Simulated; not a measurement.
## What a trial cell of Ca2H3Br relaxes into

Method: DFT PBE, scalar-relativistic, plane waves, PAW. Cutoff 420 eV, Γ-centred k mesh, Gaussian smearing, no spin polarisation in the final step.

Ca2H3Br was placed on the MAX phase (312) structure type (P6_3/mmc, No. 194), with Br in place of Si, Ca in place of C, H in place of Ti, at a guessed volume.

```xyz
12
Lattice="3.3006 0.0000 0.0000 -1.6503 2.8584 0.0000 0.0000 0.0000 19.0294" Properties=species:S:1:pos:R:3 pbc="T T T"
Ca    0.0000    1.9056   17.6593
Ca    1.6503    0.9528    8.1446
Ca    1.6503    0.9528    1.3701
Ca    0.0000    1.9056   10.8848
H     0.0000    0.0000    9.5147
H     0.0000    0.0000    0.0000
H     0.0000    1.9056    6.9457
H     1.6503    0.9528   16.4604
H     1.6503    0.9528   12.0837
H     0.0000    1.9056    2.5690
Br    0.0000    0.0000    4.7574
Br    0.0000    0.0000   14.2721
```

Cell and atoms relax at zero pressure; the relaxation can't lower the symmetry of the start. After a coarse first stage the cell is made exact in the group found at 0.06 Å.

The zero of energy is the elements' standard structures at the same level (H₂ as a molecule); no fitted shifts are applied.

Question: Which crystal results?

Answer: It keeps P6_3/mmc (No. 194), but not the shape of the type it started on. Conventional cell: a = 3.905 Å, c = 13.842 Å. Ca has 4 H at 2.27–2.29 Å and 3 H at 2.59 Å; around H on Wyckoff site a (2 atoms of the primitive cell) lie 6 H at 2.47 Å and 6 Ca at 2.59 Å; around H on Wyckoff site f (4 atoms of the primitive cell) lie 4 Ca at 2.27–2.29 Å and 3 H at 2.47 Å; Br has 6 Ca at 3.14 Å and 8 H at 3.32–3.46 Å.

Space group P6_3/mmc (No. 194). a = 3.905 Å, b = 3.905 Å, c = 13.842 Å, α = 90.00°, β = 90.00°, γ = 120.00°
```json
{"atom": "Ca", "site": "4f", "symmetry": "3m.", "x": "0.3333", "y": "0.6667", "z": "0.9081"}
{"atom": "H", "site": "2a", "symmetry": "-3m.", "x": "0.0000", "y": "0.0000", "z": "0.5000"}
{"atom": "H", "site": "4f", "symmetry": "3m.", "x": "0.3333", "y": "0.6667", "z": "0.4264"}
{"atom": "Br", "site": "2b", "symmetry": "-6m2", "x": "0.0000", "y": "0.0000", "z": "0.2500"}
```

Question: What are its volume, energy, density and gap?

Answer: The volume per atom is 15.23 Å³ and the density is 2.96 g/cm³. The energy over the elements is -0.934 eV/atom. The gap on the 12×12×2 mesh is 1.56 eV.

The final run used a 12×12×2 mesh on its 12-atom cell and 0.02 eV smearing. Symmetry constrained the relaxation, so the result can be a saddle point. The steps took roughly 70 core-seconds in all.

Cost: 4 runs of about 1.1 core-minutes in all, on AMD EPYC 9R14 (Zen 4) (shared hosts).